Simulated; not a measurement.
System: bcc K. Method: HSE06 (plane waves, PAW).

An unreconstructed slab of the (111) face, relaxed under r²SCAN and held fixed for HSE06, has 12 atoms, two equal faces of 49.552 Å² each and an energy of -18463.0744 eV. A bulk cell of 3 atoms with the same orientation and in-plane k mesh has -4615.9831 eV. Energies are extrapolated to zero smearing.

Numerical settings: plane-wave cutoff 500 eV, 4×4×1 k mesh (along the axes of the cell as run), Fermi–Dirac smearing 0.1 eV, scalar-relativistic PAW data made under PBE.

Worked out: γ = (E_slab − N E_bulk per atom)/2A = [-18463.0744 − 12 × (-4615.9831/3)]/(2 × 49.552) = 0.0087 eV/Å². With 16.022 J/m² per eV/Å² this is 0.14 J/m², or 0.43 eV per surface cell and face.

Note: exact exchange on metals is sensitive to the k mesh and can open a false gap; the run warned that its exchange threshold was loose for the stress.

The program is an electronic-structure code.
